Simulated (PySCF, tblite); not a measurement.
# CLi₂: diradical character, part 2 of 3

tblite 0.8.0 and PySCF 2.14.0. Atoms count from 0. Earlier steps stand in the parts before.

### 10 Diradical character: CAM-B3LYP/def2-TZVP in acetonitrile, geometry of multiplicity 3

What the job is given:

```
{"job": {"kind": "bs", "xc": "CAM-B3LYP", "basis": "def2-TZVP", "rks": true, "grid": 1, "solvent": "acetonitrile"}, "charge": 0, "high_spin_multiplicity": 3}
C      0.000183     0.000000    -0.000000
Li    -1.936451    -0.004158    -0.000000
Li     1.936367     0.004158     0.000000
```

Method: CAM-B3LYP/def2-TZVP high-spin, broken-symmetry and restricted single points, IEF-PCM acetonitrile.

The log of the run:

```text
high-spin state, multiplicity 3
final grid: 15352 points
cycle   1  E = -52.9068323369  dE = -1.876e-01  |g| = 2.771e-01  |ddm| = 9.248e-01
cycle   2  E = -52.8868380821  dE =  1.999e-02  |g| = 3.208e-01  |ddm| = 6.269e-01
cycle   3  E = -52.9615275062  dE = -7.469e-02  |g| = 1.755e-02  |ddm| = 3.409e-01
cycle   4  E = -52.9618576751  dE = -3.302e-04  |g| = 3.756e-03  |ddm| = 3.548e-02
cycle   5  E = -52.9618908971  dE = -3.322e-05  |g| = 9.120e-04  |ddm| = 1.284e-02
cycle   6  E = -52.9618940417  dE = -3.145e-06  |g| = 1.632e-04  |ddm| = 4.649e-03
cycle   7  E = -52.9618941483  dE = -1.066e-07  |g| = 5.476e-05  |ddm| = 8.266e-04
cycle   8  E = -52.9618941582  dE = -9.880e-09  |g| = 1.592e-05  |ddm| = 2.507e-04
converged SCF energy = -52.9618941582

broken-symmetry state, M_S = 0, start: spins of the second site flipped
final grid: 15352 points
cycle   1  E = -52.9519171568  dE = -2.911e-03  |g| = 1.573e-02  |ddm| = 3.888e-02
cycle   2  E = -52.9520318483  dE = -1.147e-04  |g| = 1.119e-02  |ddm| = 2.260e-02
cycle   3  E = -52.9521023472  dE = -7.050e-05  |g| = 3.664e-03  |ddm| = 1.144e-02
cycle   4  E = -52.9521127895  dE = -1.044e-05  |g| = 2.419e-04  |ddm| = 4.777e-03
cycle   5  E = -52.9521130627  dE = -2.732e-07  |g| = 5.530e-05  |ddm| = 1.360e-03
cycle   6  E = -52.9521130782  dE = -1.550e-08  |g| = 4.548e-06  |ddm| = 3.722e-04
cycle   7  E = -52.9521130782  dE = -3.311e-11  |g| = 5.683e-07  |ddm| = 1.259e-05
converged SCF energy = -52.9521130782

<S^2> high spin = 2.0070, broken symmetry = 1.0040
E(HS) - E(BS) = -2146.70 cm-1
J_noodleman = 2146.70 cm-1
J_unprojected = 1073.35 cm-1
J_yamaguchi = 2140.35 cm-1

restricted closed-shell singlet
final grid: 15352 points
cycle   1  E = -52.9240833506  dE = -3.005e-03  |g| = 5.200e-02  |ddm| = 1.230e-01
cycle   2  E = -52.9242363976  dE = -1.530e-04  |g| = 5.655e-02  |ddm| = 1.079e-01
cycle   3  E = -52.9252913684  dE = -1.055e-03  |g| = 5.502e-03  |ddm| = 4.629e-02
cycle   4  E = -52.9253511391  dE = -5.977e-05  |g| = 6.051e-04  |ddm| = 2.876e-02
cycle   5  E = -52.9253521564  dE = -1.017e-06  |g| = 2.870e-04  |ddm| = 4.195e-03
cycle   6  E = -52.9253522177  dE = -6.132e-08  |g| = 1.577e-05  |ddm| = 9.671e-04
cycle   7  E = -52.9253522181  dE = -3.930e-10  |g| = 2.291e-06  |ddm| = 7.731e-05
converged SCF energy = -52.9253522181
```

Run time: 2.8 s. Hardware: 1 thread of Arm Neoverse N1, shared host; peak memory 0.27 GiB.

From this job:

```tsv
quantity	value
J (Yamaguchi)	2140 cm⁻¹
low less high spin, projected	12.3 kcal/mol
closed shell less high spin (no spin gap: the broken-symmetry state lies far lower)	22.9 kcal/mol
```

### 11 Diradical character: CASSCF and SC-NEVPT2/def2-TZVP (2,2), geometry of multiplicity 3

What the job is given:

```
{"job": {"kind": "cas", "basis": "def2-TZVP", "active": "magnetic", "orbitals": "high"}, "charge": 0, "high_spin_multiplicity": 3}
C      0.000183     0.000000    -0.000000
Li    -1.936451    -0.004158    -0.000000
Li     1.936367     0.004158     0.000000
```

With the program's defaults for keys left out, this is: CASSCF and SC-NEVPT2/def2-TZVP spin states, gas phase.

The log of the run:

```text
start orbitals: natural orbitals of the high-spin HF determinant (not converged)
active space: 2 electrons in 2 orbitals, 5 closed; orbitals optimised for multiplicities 3
macro   0  E = -52.6243533907  dE =  0.000e+00  |g| = 2.594e-02
macro   1  E = -52.6244250502  dE = -7.166e-05  |g| = 8.554e-03
macro   2  E = -52.6244393411  dE = -1.429e-05  |g| = 2.634e-03
macro   3  E = -52.6244421608  dE = -2.820e-06  |g| = 1.864e-03
macro   4  E = -52.6244438761  dE = -1.715e-06  |g| = 9.085e-04
macro   5  E = -52.6244441145  dE = -2.384e-07  |g| = 3.777e-04
macro   6  E = -52.6244441522  dE = -3.777e-08  |g| = 9.483e-05
CASSCF converged, mean energy = -52.6244441522
2S+1 = 3  root 0  E(CAS) = -52.62444415  E(NEVPT2) = -52.82109447  occupations 1.000 1.000
2S+1 = 1  root 0  E(CAS) = -52.58476734  E(NEVPT2) = -52.78943774  occupations 1.000 1.000
2S+1 = 1  root 1  E(CAS) = -52.58476734  E(NEVPT2) = -52.78943774  occupations 1.000 1.000
2S+1 = 1  root 2  E(CAS) = -52.54509053  E(NEVPT2) = -52.75807034  occupations 1.000 1.000
D(spin-spin) = 0.4493 cm-1, E/D = 0.000
D(spin-orbit) = 0.0228 cm-1, D(total) = 0.4721 cm-1, E/D = 0.000
```

It took 2.4 s on 1 thread of Arm Neoverse N1, shared host; peak memory 0.28 GiB.

J and the spin gap of this run are not to be taken as properties: the orbitals were optimised for multiplicity 3 alone, so the other state lies too high.

### 12 Diradical character: CASSCF and SC-NEVPT2/def2-TZVP (2,2), geometry of multiplicity 1

What the job is given:

```
{"job": {"kind": "cas", "basis": "def2-TZVP", "active": "magnetic"}, "charge": 0, "high_spin_multiplicity": 3}
C      0.000075    -0.000000     0.000000
Li    -1.930566    -0.004146     0.000000
Li     1.930590     0.004146    -0.000000
```

With the program's defaults for keys left out, this is: CASSCF and SC-NEVPT2/def2-TZVP spin states, gas phase.

The log of the run:

```text
start orbitals: natural orbitals of the high-spin HF determinant (not converged)
active space: 2 electrons in 2 orbitals, 5 closed; orbitals optimised for multiplicities 3 1
macro   0  E = -52.6035352967  dE =  0.000e+00  |g| = 7.323e-02
macro   1  E = -52.6047007033  dE = -1.165e-03  |g| = 3.372e-02
macro   2  E = -52.6052162867  dE = -5.156e-04  |g| = 2.679e-02
macro   3  E = -52.6053999847  dE = -1.837e-04  |g| = 1.556e-02
macro   4  E = -52.6054426482  dE = -4.266e-05  |g| = 3.185e-03
macro   5  E = -52.6054447216  dE = -2.073e-06  |g| = 1.012e-03
macro   6  E = -52.6054449616  dE = -2.400e-07  |g| = 2.786e-04
macro   7  E = -52.6054449724  dE = -1.082e-08  |g| = 5.480e-05
CASSCF converged, mean energy = -52.6054449724
2S+1 = 3  root 0  E(CAS) = -52.62363615  E(NEVPT2) = -52.82019198  occupations 1.000 1.000
2S+1 = 1  root 0  E(CAS) = -52.58725380  E(NEVPT2) = -52.78999668  occupations 1.000 1.000
2S+1 = 1  root 1  E(CAS) = -52.58519484  E(NEVPT2) = -52.78953932  occupations 1.000 1.000
2S+1 = 1  root 2  E(CAS) = -52.54881249  E(NEVPT2) = -52.75977242  occupations 1.000 1.000
D(spin-spin) = 0.4044 cm-1, E/D = 0.000
D(spin-orbit) = 0.0210 cm-1, D(total) = 0.4254 cm-1, E/D = 0.000
```

Run time: 2.5 s. Hardware: 1 thread of Arm Neoverse N1, shared host; peak memory 0.28 GiB.

From this job:

```tsv
quantity	value
J (CASSCF)	3992 cm⁻¹
J (NEVPT2)	3314 cm⁻¹
low less high spin (NEVPT2)	18.9 kcal/mol
diradical index y0	1.00
zero-field D	0.425 cm⁻¹
```

### 13 Diradical character: CASSCF and SC-NEVPT2/def2-TZVP (4,4), geometry of multiplicity 1

What the job is given:

```
{"job": {"kind": "cas", "basis": "def2-TZVP", "active": "natural", "max": 4, "thr": 0.006, "orbitals": "low"}, "charge": 0, "high_spin_multiplicity": 3}
C      0.000075    -0.000000     0.000000
Li    -1.930566    -0.004146     0.000000
Li     1.930590     0.004146    -0.000000
```

With the program's defaults for keys left out, this is: CASSCF and SC-NEVPT2/def2-TZVP spin states, gas phase.

The log of the run:

```text
start orbitals: natural orbitals of the high-spin HF determinant (not converged)
active space: 4 electrons in 4 orbitals, 4 closed; orbitals optimised for multiplicities 1
macro   0  E = -52.5904691195  dE =  0.000e+00  |g| = 1.517e-01
macro   1  E = -52.5983902117  dE = -7.921e-03  |g| = 4.397e-02
macro   2  E = -52.5997699092  dE = -1.380e-03  |g| = 2.707e-02
macro   3  E = -52.5999948129  dE = -2.249e-04  |g| = 1.646e-02
macro   4  E = -52.6001322605  dE = -1.374e-04  |g| = 1.228e-02
macro   5  E = -52.6001973902  dE = -6.513e-05  |g| = 1.090e-02
macro   6  E = -52.6002715892  dE = -7.420e-05  |g| = 6.929e-03
macro   7  E = -52.6003063395  dE = -3.475e-05  |g| = 3.852e-03
macro   8  E = -52.6003337867  dE = -2.745e-05  |g| = 4.428e-03
macro   9  E = -52.6004135577  dE = -7.977e-05  |g| = 1.295e-02
macro  10  E = -52.5988890673  step rejected
macro  11  E = -52.6005139351  dE = -1.004e-04  |g| = 3.468e-02
macro  12  E = -52.6005821156  dE = -6.818e-05  |g| = 4.095e-02
macro  13  E = -52.6007852524  dE = -2.031e-04  |g| = 3.531e-02
macro  14  E = -52.6012334082  dE = -4.482e-04  |g| = 3.896e-02
macro  15  E = -52.6017371005  dE = -5.037e-04  |g| = 5.865e-02
macro  16  E = -52.6022792767  dE = -5.422e-04  |g| = 1.463e-02
macro  17  E = -52.6023407634  dE = -6.149e-05  |g| = 5.278e-03
macro  18  E = -52.6023546927  dE = -1.393e-05  |g| = 4.072e-03
macro  19  E = -52.6023657969  dE = -1.110e-05  |g| = 2.662e-03
macro  20  E = -52.6023681163  dE = -2.319e-06  |g| = 1.326e-03
macro  21  E = -52.6023687755  dE = -6.592e-07  |g| = 5.120e-04
macro  22  E = -52.6023688900  dE = -1.145e-07  |g| = 3.086e-04
macro  23  E = -52.6023689345  dE = -4.455e-08  |g| = 1.954e-04
CASSCF converged, mean energy = -52.6023689345
2S+1 = 3  root 0  E(CAS) = -52.63655835  E(NEVPT2) = -52.81857481  occupations 1.972 1.000 1.000 0.028
2S+1 = 3  root 1  E(CAS) = -52.52609874  E(NEVPT2) = -52.75959759  occupations 1.999 1.000 1.000 0.001
2S+1 = 1  root 0  E(CAS) = -52.60236893  E(NEVPT2) = -52.78964258  occupations 1.972 1.000 1.000 0.028
2S+1 = 1  root 1  E(CAS) = -52.59858728  E(NEVPT2) = -52.78868055  occupations 1.972 1.000 1.000 0.028
2S+1 = 1  root 2  E(CAS) = -52.57156375  E(NEVPT2) = -52.76480244  occupations 1.929 1.022 1.022 0.026
D(spin-spin) = 0.3798 cm-1, E/D = 0.000
D(spin-orbit) = 0.0241 cm-1, D(total) = 0.4039 cm-1, E/D = 0.006
```

Run time: 0.8 s. Hardware: 1 thread of Arm Neoverse N1, shared host; peak memory 0.28 GiB.

J and the spin gap of this run are not to be taken as properties: the orbitals were optimised for multiplicity 1 alone, so the other state lies too high.

### 14 Diradical character: HF/def2-TZVP, geometry of multiplicity 1

What the job is given:

```
{"job": {"kind": "bs", "xc": "HF", "basis": "def2-TZVP", "rks": true, "grid": 1}, "charge": 0, "high_spin_multiplicity": 3}
C      0.000075    -0.000000     0.000000
Li    -1.930566    -0.004146     0.000000
Li     1.930590     0.004146    -0.000000
```

Method: HF/def2-TZVP high-spin, broken-symmetry and restricted single points, gas phase.

The log of the run:

```text
high-spin state, multiplicity 3
final grid: 32904 points
cycle   1  E = -52.6107821671  dE = -3.095e-01  |g| = 1.574e-01  |ddm| = 8.999e-01
cycle   2  E = -52.6243091700  dE = -1.353e-02  |g| = 5.903e-02  |ddm| = 2.088e-01
cycle   3  E = -52.6275693501  dE = -3.260e-03  |g| = 2.716e-02  |ddm| = 7.991e-02
cycle   4  E = -52.6283262407  dE = -7.569e-04  |g| = 7.799e-03  |ddm| = 3.933e-02
cycle   5  E = -52.6285518980  dE = -2.257e-04  |g| = 5.228e-03  |ddm| = 2.546e-02
cycle   6  E = -52.6287870861  dE = -2.352e-04  |g| = 4.393e-03  |ddm| = 3.338e-02
cycle   7  E = -52.6291307824  dE = -3.437e-04  |g| = 4.290e-03  |ddm| = 5.304e-02
cycle   8  E = -52.6289247189  dE =  2.061e-04  |g| = 4.286e-03  |ddm| = 3.168e-02
cycle   9  E = -52.6274272644  dE =  1.497e-03  |g| = 1.089e-02  |ddm| = 1.812e-01
cycle  10  E = -52.6289364734  dE = -1.509e-03  |g| = 7.621e-03  |ddm| = 1.895e-01
[... 15 cycles left out ...]
cycle  26  E = -52.6273445393  dE = -1.125e-03  |g| = 1.643e-02  |ddm| = 7.372e-02
cycle  27  E = -52.6276474703  dE = -3.029e-04  |g| = 1.450e-02  |ddm| = 2.651e-02
cycle  28  E = -52.6274176135  dE =  2.299e-04  |g| = 1.607e-02  |ddm| = 1.997e-02
cycle  29  E = -52.6278736068  dE = -4.560e-04  |g| = 1.319e-02  |ddm| = 4.223e-02
cycle  30  E = -52.6284153499  dE = -5.417e-04  |g| = 1.056e-02  |ddm| = 6.431e-02
cycle  31  E = -52.6285492696  dE = -1.339e-04  |g| = 1.016e-02  |ddm| = 1.826e-02
cycle  32  E = -52.6284334803  dE =  1.158e-04  |g| = 8.825e-03  |ddm| = 2.094e-02
cycle  33  E = -52.6287005084  dE = -2.670e-04  |g| = 8.145e-03  |ddm| = 3.801e-02
cycle  34  E = -52.6275226900  dE =  1.178e-03  |g| = 1.428e-02  |ddm| = 1.361e-01
cycle  35  E = -52.6286484865  dE = -1.126e-03  |g| = 8.940e-03  |ddm| = 1.306e-01
SCF not converged, last energy = -52.6286484865
restart with level shift 0.3
final grid: 32904 points
cycle   1  E = -52.6287409257  dE = -9.244e-05  |g| = 4.268e-03  |ddm| = 9.755e-03
cycle   2  E = -52.6287891921  dE = -4.827e-05  |g| = 3.864e-03  |ddm| = 7.125e-03
cycle   3  E = -52.6288365602  dE = -4.737e-05  |g| = 3.799e-03  |ddm| = 6.917e-03
cycle   4  E = -52.6289199030  dE = -8.334e-05  |g| = 3.691e-03  |ddm| = 1.206e-02
cycle   5  E = -52.6290080863  dE = -8.818e-05  |g| = 3.642e-03  |ddm| = 1.306e-02
cycle   6  E = -52.6290943077  dE = -8.622e-05  |g| = 3.654e-03  |ddm| = 1.312e-02
cycle   7  E = -52.6289230446  dE =  1.713e-04  |g| = 5.104e-03  |ddm| = 2.442e-02
cycle   8  E = -52.6288387614  dE =  8.428e-05  |g| = 5.041e-03  |ddm| = 1.372e-02
cycle   9  E = -52.6286706717  dE =  1.681e-04  |g| = 6.379e-03  |ddm| = 2.306e-02
cycle  10  E = -52.6287227422  dE = -5.207e-05  |g| = 5.249e-03  |ddm| = 7.936e-03
...
cycle  60  E = -52.6292343601  dE =  1.930e-03  |g| = 2.061e-02  |ddm| = 1.825e-01
cycle  61  E = -52.6291297595  dE =  1.046e-04  |g| = 1.362e-02  |ddm| = 5.739e-02
cycle  62  E = -52.6289829783  dE =  1.468e-04  |g| = 1.120e-02  |ddm| = 3.637e-02
cycle  63  E = -52.6289706083  dE =  1.237e-05  |g| = 8.797e-03  |ddm| = 1.588e-02
cycle  64  E = -52.6286027168  dE =  3.679e-04  |g| = 1.069e-02  |ddm| = 4.777e-02
cycle  65  E = -52.6286608678  dE = -5.815e-05  |g| = 7.986e-03  |ddm| = 1.219e-02
cycle  66  E = -52.6289223393  dE = -2.615e-04  |g| = 5.270e-03  |ddm| = 3.583e-02
cycle  67  E = -52.6289285362  dE = -6.197e-06  |g| = 4.920e-03  |ddm| = 6.266e-03
cycle  68  E = -52.6288840692  dE =  4.447e-05  |g| = 4.991e-03  |ddm| = 8.606e-03
cycle  69  E = -52.6288081569  dE =  7.591e-05  |g| = 5.148e-03  |ddm| = 1.201e-02
cycle  70  E = -52.6289550965  dE = -1.469e-04  |g| = 3.725e-03  |ddm| = 2.025e-02
SCF not converged, last energy = -52.6289550965

broken-symmetry state, M_S = 0, start: spins of the second site flipped
final grid: 15352 points
cycle   1  E = -52.6113027546  dE = -7.767e-03  |g| = 3.175e-02  |ddm| = 5.893e-02
cycle   2  E = -52.6121136308  dE = -8.109e-04  |g| = 1.137e-02  |ddm| = 2.940e-02
cycle   3  E = -52.6122526187  dE = -1.390e-04  |g| = 5.032e-03  |ddm| = 1.423e-02
cycle   4  E = -52.6122917675  dE = -3.915e-05  |g| = 2.066e-03  |ddm| = 8.776e-03
cycle   5  E = -52.6123213293  dE = -2.956e-05  |g| = 5.654e-04  |ddm| = 1.348e-02
cycle   6  E = -52.6123236656  dE = -2.336e-06  |g| = 7.714e-05  |ddm| = 4.802e-03
cycle   7  E = -52.6123236766  dE = -1.099e-08  |g| = 1.122e-05  |ddm| = 2.945e-04
cycle   8  E = -52.6123236770  dE = -4.161e-10  |g| = 2.992e-06  |ddm| = 4.254e-05
converged SCF energy = -52.6123236770

<S^2> high spin = 2.0413, broken symmetry = 1.0114
E(HS) - E(BS) = -3650.17 cm-1
J_noodleman = 3650.17 cm-1
J_unprojected = 1825.09 cm-1
J_yamaguchi = 3544.09 cm-1

restricted closed-shell singlet
final grid: 15352 points
cycle   1  E = -52.5673503578  dE = -4.975e-03  |g| = 4.245e-02  |ddm| = 1.205e-01
cycle   2  E = -52.5689614232  dE = -1.611e-03  |g| = 2.414e-02  |ddm| = 8.627e-02
cycle   3  E = -52.5696163164  dE = -6.549e-04  |g| = 1.597e-02  |ddm| = 3.994e-02
cycle   4  E = -52.5703971341  dE = -7.808e-04  |g| = 3.828e-03  |ddm| = 1.021e-01
cycle   5  E = -52.5704402281  dE = -4.309e-05  |g| = 1.280e-03  |ddm| = 2.574e-02
cycle   6  E = -52.5704418529  dE = -1.625e-06  |g| = 1.597e-04  |ddm| = 4.205e-03
cycle   7  E = -52.5704419154  dE = -6.242e-08  |g| = 2.602e-05  |ddm| = 8.682e-04
cycle   8  E = -52.5704419171  dE = -1.767e-09  |g| = 4.967e-06  |ddm| = 1.342e-04
converged SCF energy = -52.5704419171
```

It took 0.4 s on 1 thread of Arm Neoverse N1, shared host; peak memory 0.28 GiB.

Diagnosis: the SCF of the high-spin state did not converge, so J is no result here.

### 15 Diradical character: M06/def2-TZVP, geometry of multiplicity 1

What the job is given:

```
{"job": {"kind": "bs", "xc": "M06", "basis": "def2-TZVP", "rks": true, "grid": 2}, "charge": 0, "high_spin_multiplicity": 3}
C      0.000075    -0.000000     0.000000
Li    -1.930566    -0.004146     0.000000
Li     1.930590     0.004146    -0.000000
```

Method: M06/def2-TZVP high-spin, broken-symmetry and restricted single points, gas phase.

The log of the run:

```text
high-spin state, multiplicity 3
coarse grid: 15352 points
cycle   1  E = -52.8777504964  dE = -6.206e-02  |g| = 3.184e-01  |ddm| = 9.504e-01
cycle   2  E = -51.5455577781  dE =  1.332e+00  |g| = 8.229e-01  |ddm| = 2.602e+00
cycle   3  E = -52.9220613858  dE = -1.377e+00  |g| = 1.906e-01  |ddm| = 2.574e+00
cycle   4  E = -52.9564204416  dE = -3.436e-02  |g| = 2.407e-02  |ddm| = 3.010e-01
cycle   5  E = -52.9579587387  dE = -1.538e-03  |g| = 1.176e-02  |ddm| = 2.510e-01
cycle   6  E = -52.9583755846  dE = -4.168e-04  |g| = 1.018e-02  |ddm| = 7.111e-02
cycle   7  E = -52.9585913714  dE = -2.158e-04  |g| = 6.964e-03  |ddm| = 6.824e-02
cycle   8  E = -52.9586486269  dE = -5.726e-05  |g| = 3.908e-03  |ddm| = 3.282e-02
cycle   9  E = -52.9586670282  dE = -1.840e-05  |g| = 1.878e-03  |ddm| = 2.292e-02
cycle  10  E = -52.9586736704  dE = -6.642e-06  |g| = 8.262e-04  |ddm| = 1.210e-02
final grid: 32904 points
cycle  11  E = -52.9585477551  dE =  5.600e-07  |g| = 1.868e-03  |ddm| = 1.943e-02
cycle  12  E = -52.9585388755  dE =  8.880e-06  |g| = 2.888e-03  |ddm| = 2.355e-02
cycle  13  E = -52.9585558637  dE = -1.699e-05  |g| = 9.897e-04  |ddm| = 1.399e-02
cycle  14  E = -52.9585565920  dE = -7.283e-07  |g| = 1.615e-04  |ddm| = 1.449e-03
cycle  15  E = -52.9585566564  dE = -6.442e-08  |g| = 4.101e-05  |ddm| = 8.480e-04
cycle  16  E = -52.9585566591  dE = -2.724e-09  |g| = 2.370e-05  |ddm| = 1.844e-04
converged SCF energy = -52.9585566591

broken-symmetry state, M_S = 0, start: spins of the second site flipped
final grid: 32904 points
cycle   1  E = -52.9406540074  dE = -1.717e-03  |g| = 3.664e-02  |ddm| = 9.378e-02
cycle   2  E = -52.9364461271  dE =  4.208e-03  |g| = 8.533e-02  |ddm| = 1.438e-01
cycle   3  E = -52.9418586562  dE = -5.413e-03  |g| = 5.812e-03  |ddm| = 7.801e-02
cycle   4  E = -52.9418882811  dE = -2.962e-05  |g| = 1.026e-03  |ddm| = 8.632e-03
cycle   5  E = -52.9418901054  dE = -1.824e-06  |g| = 2.646e-04  |ddm| = 5.093e-03
cycle   6  E = -52.9418902181  dE = -1.127e-07  |g| = 9.528e-05  |ddm| = 1.866e-03
cycle   7  E = -52.9418902533  dE = -3.517e-08  |g| = 4.910e-05  |ddm| = 3.784e-04
cycle   8  E = -52.9418902801  dE = -2.685e-08  |g| = 4.753e-05  |ddm| = 2.111e-04
cycle   9  E = -52.9418903233  dE = -4.318e-08  |g| = 4.741e-05  |ddm| = 3.384e-04
cycle  10  E = -52.9418907951  dE = -4.718e-07  |g| = 4.637e-05  |ddm| = 3.750e-03
cycle  11  E = -52.9418928952  dE = -2.100e-06  |g| = 1.254e-04  |ddm| = 1.816e-02
cycle  12  E = -52.9418950823  dE = -2.187e-06  |g| = 9.317e-04  |ddm| = 3.098e-02
cycle  13  E = -52.9418946852  dE =  3.971e-07  |g| = 7.097e-04  |ddm| = 8.429e-03
cycle  14  E = -52.9418959502  dE = -1.265e-06  |g| = 1.033e-03  |ddm| = 2.158e-02
cycle  15  E = -52.9418962302  dE = -2.800e-07  |g| = 1.500e-03  |ddm| = 2.122e-02
cycle  16  E = -52.9418969514  dE = -7.212e-07  |g| = 9.087e-04  |ddm| = 1.034e-02
cycle  17  E = -52.9418974915  dE = -5.401e-07  |g| = 8.009e-04  |ddm| = 5.710e-03
cycle  18  E = -52.9418978096  dE = -3.181e-07  |g| = 1.356e-03  |ddm| = 3.145e-02
cycle  19  E = -52.9418991211  dE = -1.311e-06  |g| = 3.761e-04  |ddm| = 8.865e-03
cycle  20  E = -52.9418995040  dE = -3.830e-07  |g| = 5.701e-04  |ddm| = 1.874e-02
cycle  21  E = -52.9418995526  dE = -4.860e-08  |g| = 6.661e-04  |ddm| = 1.489e-02
cycle  22  E = -52.9418999195  dE = -3.669e-07  |g| = 2.005e-04  |ddm| = 4.101e-03
cycle  23  E = -52.9418999635  dE = -4.398e-08  |g| = 1.233e-04  |ddm| = 5.704e-03
cycle  24  E = -52.9418999764  dE = -1.292e-08  |g| = 4.241e-06  |ddm| = 1.475e-03
cycle  25  E = -52.9418999761  dE =  3.244e-10  |g| = 4.393e-05  |ddm| = 1.257e-03
converged SCF energy = -52.9418999761

<S^2> high spin = 2.0499, broken symmetry = 1.0015
E(HS) - E(BS) = -3655.72 cm-1
J_noodleman = 3655.72 cm-1
J_unprojected = 1827.86 cm-1
J_yamaguchi = 3487.10 cm-1

restricted closed-shell singlet
final grid: 32904 points
cycle   1  E = -52.9170419832  dE = -9.065e-04  |g| = 1.125e-01  |ddm| = 2.321e-01
cycle   2  E = -52.8984431104  dE =  1.860e-02  |g| = 2.537e-01  |ddm| = 4.232e-01
cycle   3  E = -52.9224708835  dE = -2.403e-02  |g| = 1.777e-02  |ddm| = 2.275e-01
cycle   4  E = -52.9226425665  dE = -1.717e-04  |g| = 5.049e-03  |ddm| = 3.673e-02
cycle   5  E = -52.9226608916  dE = -1.833e-05  |g| = 5.968e-04  |ddm| = 2.114e-02
cycle   6  E = -52.9226616741  dE = -7.825e-07  |g| = 3.925e-04  |ddm| = 5.923e-03
cycle   7  E = -52.9226618710  dE = -1.969e-07  |g| = 9.941e-05  |ddm| = 3.254e-03
cycle   8  E = -52.9226618798  dE = -8.741e-09  |g| = 2.889e-06  |ddm| = 7.403e-04
converged SCF energy = -52.9226618798
```

It took 12 s on 1 thread of Arm Neoverse N1, shared host; peak memory 0.28 GiB.

From this job:

```tsv
quantity	value
J (Yamaguchi)	3487 cm⁻¹
low less high spin, projected	20.4 kcal/mol
closed shell less high spin (no spin gap: the broken-symmetry state lies far lower)	22.5 kcal/mol
```

(Continued in part 3 of 3.)
